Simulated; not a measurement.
Harmonic frequencies (cm⁻¹) at PBE0-D4/def2-TZVP from the program: 218, 278, 639, 694, 752, 967, 1017, 1412, 1794, 2218, 2961, 3473.

Problem. Which molecule is it?
A. `C=C=C=O`
B. `C#CC=O`
C. `O=c1cc1`
D. `C1=COC=1`

Solution. B.

Wall-clock times of runs on species here: PBE0-D4/def2-TZVP vibrational analysis (4 runs), 19 to 69 s each. They ran on 2 to 4 threads of various AMD EPYC, Arm Neoverse and Intel Xeon processors. Shared hosts; development build.
